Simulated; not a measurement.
Born–Oppenheimer molecular dynamics of CH$_{7}$Al (9 atoms, charge 0, multiplicity 1). It starts from a rough guess of a transition structure, not a stationary point.

These are results of UKS PBE-D4/def2-SVP, not measurements.

| Property | Result |
| --- | --- |
| ensemble | NVE (velocity Verlet) |
| time step | 0.5 fs |
| steps asked | 150 |
| starting velocities drawn for | 100 K |
| seed | 183364 |

Frames 5 fs apart, positions in Å, forces in eV/Å.

Velocities at 5.0 fs (Å/ps):

```
Al 1.20 2.75 0.81
C -1.01 -5.37 0.32
H 10.54 -6.25 -9.81
H -16.89 -0.65 18.91
H 11.84 -21.83 13.03
H -34.17 0.76 -56.18
H -15.34 10.36 4.72
H 7.74 11.32 -0.24
H 16.27 -3.48 4.05
```

```xyz
9
Properties=species:S:1:pos:R:3:forces:R:3 time_fs=5.0 energy_less_start_eV=-0.300 T=431
Al -0.704 0.085 -1.010 0.71 1.21 -0.03
C 0.549 -0.344 0.860 0.57 -0.12 0.31
H -0.078 -0.480 -2.416 0.17 0.21 0.66
H -2.274 -0.114 -0.833 0.06 0.07 0.42
H 0.323 0.847 0.271 -0.12 -0.86 -0.12
H -0.008 1.798 -0.399 -0.66 -0.67 -0.79
H 0.202 -0.071 1.892 -0.06 -0.33 -0.45
H 1.673 -0.319 0.870 -0.43 0.17 -0.14
H 0.338 -1.427 0.651 -0.24 0.33 0.15
9
Properties=species:S:1:pos:R:3:forces:R:3 time_fs=10.0 energy_less_start_eV=-0.958 T=1155
Al -0.697 0.105 -1.008 -1.01 1.09 -1.29
C 0.553 -0.364 0.869 0.95 0.12 1.05
H -0.017 -0.493 -2.373 0.02 -0.15 0.63
H -2.310 -0.117 -0.699 0.74 -0.19 0.19
H 0.363 0.610 0.322 -0.28 0.01 -0.48
H -0.247 1.708 -0.756 -0.22 -0.39 -0.23
H 0.138 -0.075 1.848 0.02 -0.32 0.31
H 1.651 -0.255 0.870 0.28 -0.16 0.31
H 0.373 -1.429 0.662 -0.50 -0.02 -0.48
9
Properties=species:S:1:pos:R:3:forces:R:3 time_fs=15.0 energy_less_start_eV=-1.001 T=1204
Al -0.699 0.131 -1.017 -2.12 -1.19 -1.58
C 0.576 -0.391 0.901 0.32 -0.14 0.39
H 0.062 -0.547 -2.198 0.35 -0.73 -0.17
H -2.196 -0.166 -0.514 0.16 -0.41 0.20
H 0.329 0.455 0.222 0.60 0.80 0.79
H -0.524 1.603 -1.165 0.46 1.99 0.17
H 0.074 -0.149 1.854 0.10 -0.01 0.07
H 1.670 -0.225 0.932 0.01 -0.40 0.26
H 0.311 -1.417 0.585 0.12 0.10 -0.12
9
Properties=species:S:1:pos:R:3:forces:R:3 time_fs=20.0 energy_less_start_eV=-1.269 T=1500
Al -0.718 0.152 -1.040 -0.70 0.85 -1.86
C 0.606 -0.423 0.944 -0.36 1.22 -0.46
H 0.202 -0.746 -2.031 -0.19 -0.05 0.26
H -2.035 -0.306 -0.283 -0.08 -0.21 0.09
H 0.405 0.510 0.255 0.61 -0.50 1.33
H -0.716 1.808 -1.525 0.17 -0.94 0.59
H 0.037 -0.232 1.883 0.28 -0.04 -0.26
H 1.703 -0.289 1.056 -0.16 -0.52 0.11
H 0.269 -1.376 0.475 0.45 0.19 0.20
9
Properties=species:S:1:pos:R:3:forces:R:3 time_fs=25.0 energy_less_start_eV=-1.120 T=1337
Al -0.744 0.178 -1.079 -0.14 0.05 -0.81
C 0.632 -0.438 0.981 0.88 -0.12 1.03
H 0.298 -0.954 -1.819 -0.71 0.81 0.18
H -1.880 -0.484 -0.047 0.27 0.51 -0.65
H 0.613 0.551 0.534 -0.37 1.00 -0.99
H -0.859 1.851 -1.750 0.20 -1.52 0.82
H 0.042 -0.327 1.890 -0.22 -0.19 0.50
H 1.714 -0.477 1.214 0.06 -0.43 0.14
H 0.318 -1.303 0.395 0.03 -0.11 -0.22
9
Properties=species:S:1:pos:R:3:forces:R:3 time_fs=30.0 energy_less_start_eV=-1.029 T=1235
Al -0.771 0.204 -1.124 -0.10 -2.08 0.85
C 0.674 -0.448 1.037 1.02 0.78 1.18
H 0.246 -0.993 -1.579 -0.19 0.49 -0.66
H -1.681 -0.552 0.049 -0.27 0.76 -0.70
H 0.749 0.678 0.668 -0.18 -1.75 0.22
H -0.957 1.582 -1.799 0.01 0.74 -0.17
H 0.024 -0.458 1.959 0.22 -0.01 -0.73
H 1.715 -0.741 1.388 -0.55 0.48 -0.35
H 0.387 -1.226 0.289 0.04 0.59 0.36
9
Properties=species:S:1:pos:R:3:forces:R:3 time_fs=35.0 energy_less_start_eV=-0.801 T=985
Al -0.800 0.212 -1.163 -0.16 -1.25 0.57
C 0.735 -0.449 1.115 0.06 -2.44 0.77
H 0.163 -0.932 -1.490 0.81 -0.49 -1.17
H -1.554 -0.457 0.005 -1.17 0.23 0.48
H 0.854 0.551 0.815 0.46 2.18 -0.27
H -1.059 1.487 -1.897 -0.14 1.50 -0.68
H 0.016 -0.592 1.916 -0.69 0.28 0.28
H 1.641 -0.920 1.500 0.88 0.30 0.00
H 0.458 -1.053 0.245 -0.05 -0.31 0.02
9
Properties=species:S:1:pos:R:3:forces:R:3 time_fs=40.0 energy_less_start_eV=-1.075 T=1287
Al -0.829 0.210 -1.198 -0.22 0.64 -1.02
C 0.799 -0.479 1.205 -0.05 0.92 -0.21
H 0.223 -0.939 -1.653 -0.15 0.36 -0.40
H -1.671 -0.292 0.039 -0.49 0.22 0.07
H 1.022 0.653 0.970 -0.32 -1.60 0.83
H -1.177 1.682 -2.112 0.43 -1.19 0.86
H -0.086 -0.655 1.885 0.71 0.49 -0.31
H 1.706 -1.011 1.594 -0.25 0.45 -0.17
H 0.530 -0.926 0.220 0.35 -0.28 0.35
9
Properties=species:S:1:pos:R:3:forces:R:3 time_fs=45.0 energy_less_start_eV=-1.204 T=1430
Al -0.861 0.211 -1.240 -0.52 0.26 -0.50
C 0.863 -0.500 1.293 -0.01 -0.43 -0.88
H 0.260 -0.879 -1.912 -0.76 0.62 0.44
H -1.898 -0.080 0.082 0.69 0.09 -0.87
H 1.143 0.541 1.270 0.07 1.11 -0.09
H -1.205 1.648 -2.154 0.39 -0.97 0.73
H -0.079 -0.624 1.825 -0.13 -0.23 0.69
H 1.750 -1.025 1.667 -0.05 -0.46 0.38
H 0.671 -0.869 0.258 0.30 0.02 0.10
9
Properties=species:S:1:pos:R:3:forces:R:3 time_fs=50.0 energy_less_start_eV=-1.148 T=1367
Al -0.898 0.215 -1.287 -0.42 -1.08 0.87
C 0.928 -0.522 1.368 0.59 1.16 0.99
H 0.144 -0.698 -2.084 0.02 -0.43 0.38
H -1.985 0.144 -0.052 0.55 -0.46 -0.22
H 1.257 0.555 1.571 -0.37 -0.82 -0.69
H -1.152 1.443 -2.060 -0.22 1.96 -1.06
H -0.057 -0.634 1.879 0.38 -0.36 -0.12
H 1.759 -1.119 1.811 -0.50 -0.18 0.09
H 0.879 -0.809 0.305 -0.05 0.22 -0.25
9
Properties=species:S:1:pos:R:3:forces:R:3 time_fs=55.0 energy_less_start_eV=-1.124 T=1340
Al -0.938 0.212 -1.328 -0.13 1.44 -1.09
C 1.002 -0.531 1.457 0.43 -0.48 0.09
H 0.034 -0.616 -2.176 0.62 -1.10 -0.01
H -1.967 0.267 -0.217 -0.61 -0.65 1.17
H 1.317 0.491 1.732 0.08 0.10 -0.14
H -1.123 1.582 -2.140 0.11 0.28 -0.02
H 0.017 -0.719 1.923 -0.28 0.05 -0.49
H 1.679 -1.256 1.974 0.04 0.26 -0.37
H 1.074 -0.705 0.336 -0.27 0.09 0.86
9
Properties=species:S:1:pos:R:3:forces:R:3 time_fs=60.0 energy_less_start_eV=-1.060 T=1271
Al -0.979 0.220 -1.378 -0.03 1.94 -1.52
C 1.082 -0.547 1.551 -0.61 0.01 1.01
H 0.031 -0.756 -2.241 -0.41 -0.04 0.69
H -2.039 0.240 -0.167 0.26 -0.50 0.02
H 1.395 0.462 1.876 -0.07 -0.12 0.33
H -1.081 1.820 -2.250 0.17 -1.42 0.85
H 0.043 -0.790 1.857 -0.21 0.55 -0.34
H 1.614 -1.353 2.070 0.80 -0.03 -0.09
H 1.222 -0.588 0.481 0.08 -0.39 -0.96
```

Of the whole run (75 fs, mean temperature of the second half 1380 K): The conserved energy stayed within 0.34 meV per atom of its start (net change -0.096 meV per atom), so the integration is sound. The system heated up, since it started high on the potential surface and ran downhill. A run of 0.075 ps of so small a system gives no equilibrium averages. The orbitals stay closed-shell, which can raise the energy where a bond breaks towards radicals; this wasn't checked here.

The run took 3.2 min on 1 thread of Intel(R) Xeon(R) 6975P-C (Granite Rapids), on a shared host, peak memory 0.16 GiB.
